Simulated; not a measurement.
`C=COCCO` and `C=COCCCl` differ in one atom or group.

PBE0-D4/def2-TZVP geometries, multiplicity 1. Each molecule was computed in one conformer, which needn't be the lowest.

```csv
property,`C=COCCO`
HOMO energy (B3LYP/def2-TZVPP) / eV,-6.71
LUMO energy (ωB97M-V/def2-TZVPP) / eV,2.76
LUMO energy (B3LYP/def2-TZVPP) / eV,0.45
size of the dipole moment (PBE/def2-TZVPP) / D,1.20
HOMO energy (PBE/def2-TZVPP) / eV,-5.71
size of the dipole moment (ωB97M-V/def2-TZVPP) / D,1.39
```

**Question.** What does the change do to each property? (Estimate.)

**Answer.** Computed: 
```json
{"property": "HOMO energy (B3LYP/def2-TZVPP) / eV", "`C=COCCCl`": "-6.76", "shift": "-0.05"}
{"property": "LUMO energy (ωB97M-V/def2-TZVPP) / eV", "`C=COCCCl`": "2.59", "shift": "-0.17"}
{"property": "LUMO energy (B3LYP/def2-TZVPP) / eV", "`C=COCCCl`": "0.41", "shift": "-0.04"}
{"property": "size of the dipole moment (PBE/def2-TZVPP) / D", "`C=COCCCl`": "0.95", "shift": "-0.25"}
{"property": "HOMO energy (PBE/def2-TZVPP) / eV", "`C=COCCCl`": "-5.76", "shift": "-0.05"}
{"property": "size of the dipole moment (ωB97M-V/def2-TZVPP) / D", "`C=COCCCl`": "1.05", "shift": "-0.34"}
```

Dipoles are sizes alone; their direction can turn.

B3LYP here is the variant with VWN-RPA as its local correlation; programs differ in this.

Positive LUMOs are unbound, so they and the gaps depend on the basis.

Wall-clock times of runs on species here (13 to 14 atoms): PBE0-D4/def2-TZVPP single point (2 runs), 1.8 to 10 s each; wB97M-V/def2-TZVPP single point (2 runs), 2.9 to 12 s each; PBE0-D4/def2-TZVP relaxation (2 runs), 9 to 12 s each. They ran on one NVIDIA H100 GPU, with 2 threads of AMD EPYC 7R13. The hosts and some GPUs were shared, and the program was a development build.
